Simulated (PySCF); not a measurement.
Species: C₅H₁₀S.
Atom-mapped SMILES: `[CH3:1][C:2](=[S:3])[CH:4]([CH3:5])[CH3:6]` (hydrogens: H7, H8, H9 on C1; H10 on C4; H11, H12, H13 on C5; H14, H15, H16 on C6)

Geometry (GFN2-xTB, Å), atoms numbered from 1 in this order:
```xyz
16
C5H10S angstrom
C      1.8512   -0.0572    0.2720
C      0.8614    0.0481   -0.8331
S      1.3424    0.3188   -2.3622
C     -0.5999   -0.0744   -0.5102
C     -0.8989   -1.2147    0.4630
C     -1.1010    1.2618    0.0556
H      1.9170   -1.0930    0.6079
H      1.5490    0.5478    1.1257
H      2.8343    0.2576   -0.0680
H     -1.1305   -0.2596   -1.4499
H     -0.5064   -2.1551    0.0823
H     -1.9748   -1.3166    0.5830
H     -0.4653   -1.0226    1.4411
H     -2.1770    1.2169    0.2042
H     -0.8798    2.0728   -0.6342
H     -0.6292    1.4785    1.0113
```

The closed-shell SCF was solved with PySCF and density fitting under several settings on one GFN2-xTB geometry (grid level 2 and gas phase unless stated).

| settings | basis functions | SCF cycles | E (Eh) | HOMO (eV) | LUMO (eV) | dipole (D) |
| --- | --- | --- | --- | --- | --- | --- |
| wB97X/def2-SVPD, IEF-PCM water | 207 | 14 | -594.4354 | -8.89 | 0.12 | 4.64 |
| PBE0/3-21G | 78 | 13 | -591.3115 | -6.06 | -1.61 | 3.29 |

Problem. Estimate the row for these settings: HSE06/aug-pcSseg-1.

Solution. 
```tsv
settings	basis functions	SCF cycles	E (Eh)	HOMO (eV)	LUMO (eV)	dipole (D)
HSE06/aug-pcSseg-1	253	14	-594.3479	-5.82	-2.25	3.06
```

Problem. Over all rows, what range does the HOMO–LUMO gap span?

Solution. From 3.57 eV (HSE06/aug-pcSseg-1) to 9.01 eV (wB97X/def2-SVPD, IEF-PCM water). The functional of the narrowest has 25 % exact exchange at short range alone, that of the widest range-separated exact exchange.

Problem. And the dipole moment?

Solution. From 3.06 D (HSE06/aug-pcSseg-1) to 4.64 D (wB97X/def2-SVPD, IEF-PCM water); the largest is 1.52 times the smallest, and the median is 3.29 D.

Whole jobs, the steps after the SCF included, on an Intel Xeon Platinum 8259CL at 2.50 GHz with one thread (shared host):

| settings | work after the SCF | wall time | peak memory |
| --- | --- | --- | --- |
| wB97X/def2-SVPD, IEF-PCM water | 25 singlets by full TDDFT, 5 Tamm–Dancoff triplets, polarisability | 68 s | 1.0 GiB |
| PBE0/3-21G | shieldings, charges and field gradients | 11 s | 0.54 GiB |
| HSE06/aug-pcSseg-1 | shieldings, density and orbital grids written | 2.0 min | 1.2 GiB |

Cycle counts include a coarse-grid stage where the run had one. The structure is a single GFN2-xTB conformer; no vibrational corrections.
